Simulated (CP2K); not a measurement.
# H3S+ (sulfonium) at PM3

What is the energy change on altering one bond length of H3S+ (sulfonium) at PM3? 

The calculation is run with CP2K 2026.2.

3 further runs of the same task are left out: 3 that didn't finish.

## (1) The system as given

H3S+ has 4 atoms, charge +1, and is taken as a singlet. As SMILES, `[SH3+]`. The coordinates come from a GFN2-xTB relaxation.

Bond lengths: S1–H2 1.356 Å, S1–H3 1.355 Å, S1–H4 1.355 Å. Angles: H2–S1–H3 93.7°, H2–S1–H4 93.7°, H3–S1–H4 93.7°.

## (2) Energy and gradient at PM3

Input file calc.inp:

```
&global
  project_name calc
  run_type ENERGY_FORCE
  print_level MEDIUM
&end global

&force_eval
  method Quickstep
  &dft
    charge 1
    &qs
      method PM3
      eps_default 1.0E-10
      &se
        &coulomb
          cutoff [angstrom] 50
          rc_range [angstrom] 0
        &end coulomb
        &exchange
          cutoff [angstrom] 50
          rc_range [angstrom] 0
        &end exchange
      &end se
    &end qs
    &poisson
      periodic NONE
      poisson_solver ANALYTIC
    &end poisson
    &scf
      scf_guess ATOMIC
      eps_scf 1.0E-07
      max_scf 150
      added_mos 4
      &diagonalization
        algorithm STANDARD
      &end diagonalization
      &mixing
        method DIRECT_P_MIXING
        alpha 0.4
      &end mixing
    &end scf
    &print
      &moments
        periodic F
        reference COM
        max_moment 1
      &end moments
      &mo ON
        energies T
        occupation_numbers T
        ndigits 6
        &each
          qs_scf 0
        &end each
        add_last NUMERIC
      &end mo
      &hirshfeld OFF
      &end hirshfeld
    &end print
  &end dft
  &subsys
    &cell
      abc 9.5 9.9 9.2
      periodic NONE
    &end cell
    &coord
      S      0.301620    -0.100910    -0.445950
      H      0.848020     0.280920     0.734350
      H     -0.494150    -1.037930     0.125030
      H     -0.655500     0.857920    -0.413440
    &end coord
    &topology
      &center_coordinates
      &end center_coordinates
    &end topology
  &end subsys
  &print
    &forces ON
    &end forces
  &end print
&end force_eval
```

On the command line:

```bash
OMP_NUM_THREADS=1 cp2k.psmp -i calc.inp > calc.out 2>&1
```

What it wrote:

```text
CP2K| version string:                                       CP2K version 2026.2
[...]
 GLOBAL| Method name                                                        CP2K
[...]
 GLOBAL| Run type                                                   ENERGY_FORCE
[...]
 *** WARNING in qs_environment.F:2210 :: More added MOs requested than     ***
 *** available. The full set of unoccupied MOs will be used. Use           ***
 *** 'ADDED_MOS -1' to always use all available MOs and to get rid of this ***
[...]
                             - Atoms:                                          4
[...]
                             - Spherical basis functions:                      7
[...]
 Number of electrons:                                                          8
[...]
     1 P_Mix/Diag. 0.40E+00    0.0     0.85625699        -6.5553410501 -6.56E+00
[...]
    14 DIIS/Diag.  0.75E-07    0.0     0.00000007        -8.2530269561  2.49E-14
  *** SCF run converged in    14 steps ***
  Core-core repulsion energy [eV]:                            165.47658244146473
  Core Hamiltonian energy [eV]:                              -300.16612575830322
  Two-electron integral energy [eV]:                         -179.77348232557372
  Electronic energy [eV]:                                    -390.05286692109007
  Total energy [eV]:                                         -224.57628447962537
  Atomic reference energy [eV]:                               232.33114793358084
  Heat of formation [kcal/mol]:                               178.83141377856529
[...]
 SE_DIPOLE| Moment [Debye]          1.28293176      -0.42917189      -1.89742205
 SE_DIPOLE| Derivative [a.u.]       0.00000000       0.00000000       0.00000000
 ENERGY| Total FORCE_EVAL ( QS ) energy [hartree]             -8.253026956051569
 FORCES| Atomic forces [hartree/bohr]
 FORCES|   Atom     x               y               z               |f|
 FORCES|      1 -1.82046154E-02  6.07708593E-03  2.69441911E-02   3.30806353E-02
 FORCES|      2 -2.25089540E-03 -4.20534724E-03 -1.41218752E-02   1.49056645E-02
 FORCES|      3  9.53249745E-03  7.36310814E-03 -8.77019459E-03   1.48996705E-02
 FORCES|      4  1.09230134E-02 -9.23484684E-03 -4.05212133E-03   1.48665499E-02
 FORCES| Sum     0.00000000E+00  1.38777878E-17 -1.38777878E-17
 FORCES| Total atomic force                                       1.96261557E-17
[...]
```

Wall time 0.26 s (1 thread of Arm Neoverse V1, shared host).

## (3) The distorted shape, same level

Input file calc.inp:

```
&FORCE_EVAL
    METHOD QUICKSTEP
    &DFT
        CHARGE 1
        &QS
            METHOD PM3
            EPS_DEFAULT 1.0E-10
            &SE
                &COULOMB
                    CUTOFF [angstrom] 50
                    RC_RANGE [angstrom] 0
                &END COULOMB
                &EXCHANGE
                    CUTOFF [angstrom] 50
                    RC_RANGE [angstrom] 0
                &END EXCHANGE
            &END SE
        &END QS
        # no periodic images
        &POISSON
            PERIODIC NONE
            POISSON_SOLVER ANALYTIC
        &END POISSON
        # self-consistent field
        &SCF
            SCF_GUESS ATOMIC
            EPS_SCF 1.0E-07
            MAX_SCF 150
            ADDED_MOS 4
            &DIAGONALIZATION
                ALGORITHM STANDARD
            &END DIAGONALIZATION
            &MIXING
                METHOD DIRECT_P_MIXING
                ALPHA 0.4
            &END MIXING
        &END SCF
        &PRINT
            &MOMENTS
                PERIODIC F
                REFERENCE COM
                MAX_MOMENT 1
            &END MOMENTS
            &MO ON
                ENERGIES T
                OCCUPATION_NUMBERS T
                NDIGITS 6
                &EACH
                    QS_SCF 0
                &END EACH
                ADD_LAST NUMERIC
            &END MO
            &HIRSHFELD OFF
            &END HIRSHFELD
        &END PRINT
    &END DFT
    &SUBSYS
        &CELL
            ABC 9.7 10.1 9.2
            PERIODIC NONE
        &END CELL
        &COORD
            S      0.493040    -0.292672    -0.452452
            H      1.039440     0.089158     0.727848
            H     -0.302730    -1.229692     0.118528
            H     -0.655500     0.857920    -0.413440
        &END COORD
        &TOPOLOGY
            &CENTER_COORDINATES
            &END CENTER_COORDINATES
        &END TOPOLOGY
    &END SUBSYS
    &PRINT
        &FORCES ON
        &END FORCES
    &END PRINT
&END FORCE_EVAL
&GLOBAL
    PROJECT_NAME calc
    RUN_TYPE ENERGY_FORCE
    PRINT_LEVEL MEDIUM
&END GLOBAL
```

On the command line:

```bash
OMP_NUM_THREADS=1 cp2k.psmp -i calc.inp > calc.out 2>&1
```

What it wrote:

```text
CP2K| version string:                                       CP2K version 2026.2
[...]
 GLOBAL| Method name                                                        CP2K
[...]
 GLOBAL| Run type                                                   ENERGY_FORCE
[...]
 *** WARNING in qs_environment.F:2210 :: More added MOs requested than     ***
 *** available. The full set of unoccupied MOs will be used. Use           ***
 *** 'ADDED_MOS -1' to always use all available MOs and to get rid of this ***
[...]
                             - Atoms:                                          4
[...]
                             - Spherical basis functions:                      7
[...]
 Number of electrons:                                                          8
[...]
     1 P_Mix/Diag. 0.40E+00    0.0     0.85720055        -6.6116389802 -6.61E+00
[...]
    15 DIIS/Diag.  0.55E-07    0.0     0.00000010        -8.2351463844 -6.57E-14
  *** SCF run converged in    15 steps ***
  Core-core repulsion energy [eV]:                            158.53900624210996
  Core Hamiltonian energy [eV]:                              -302.59102421490081
  Two-electron integral energy [eV]:                         -160.07542281858073
  Electronic energy [eV]:                                    -382.62873562419122
  Total energy [eV]:                                         -224.08972938208120
  Atomic reference energy [eV]:                               232.33114793358084
  Heat of formation [kcal/mol]:                               190.05164176731296
[...]
 SE_DIPOLE| Moment [Debye]          1.68435816      -0.81582869      -1.94454199
 SE_DIPOLE| Derivative [a.u.]       0.00000000       0.00000000       0.00000000
 ENERGY| Total FORCE_EVAL ( QS ) energy [hartree]             -8.235146384445626
 FORCES| Atomic forces [hartree/bohr]
 FORCES|   Atom     x               y               z               |f|
 FORCES|      1 -5.32044972E-02  4.24635165E-02  2.52715494E-02   7.26121199E-02
 FORCES|      2 -1.08166742E-03 -4.33012875E-03 -1.22248032E-02   1.30140629E-02
 FORCES|      3  8.94427084E-03  5.51150928E-03 -7.67033655E-03   1.30081043E-02
 FORCES|      4  4.53418937E-02 -4.36448970E-02 -5.37640961E-03   6.31638357E-02
 FORCES| Sum    -2.77555756E-17  1.38777878E-17 -8.50014503E-17
 FORCES| Total atomic force                                       9.04887370E-17
[...]
```

Wall time 0.26 s (1 thread of Arm Neoverse V1, shared host).

## (4) Results

Level: PM3.

| quantity | value |
| --- | --- |
| first shape: total energy | -8.25303 Eh |
| first shape: HOMO energy | -17.82 eV |
| first shape: LUMO energy | -6.86 eV |
| first shape: HOMO–LUMO gap | 10.96 eV |
| first shape: heat of formation at this unrelaxed shape | 178.8 kcal/mol |
| first shape: largest force on an atom | 1.701 eV/Å |
| distorted shape: total energy | -8.23515 Eh |
| distorted shape: HOMO energy | -17.87 eV |
| distorted shape: LUMO energy | -7.07 eV |
| distorted shape: HOMO–LUMO gap | 10.81 eV |
| distorted shape: heat of formation at this unrelaxed shape | 190.1 kcal/mol |
| distorted shape: largest force on an atom | 3.734 eV/Å |
| energy change with the S1–H4 bond stretched from 1.355 to 1.626 Å | 0.487 eV |

In words: With the S1–H4 bond stretched from 1.355 to 1.626 Å the energy rises by 0.49 eV (11.2 kcal/mol). The first shape isn't relaxed at this level, so the change isn't measured from a minimum. The largest force (first shape) is 1.70 eV/Å: the shape isn't a stationary point for this species at this level.
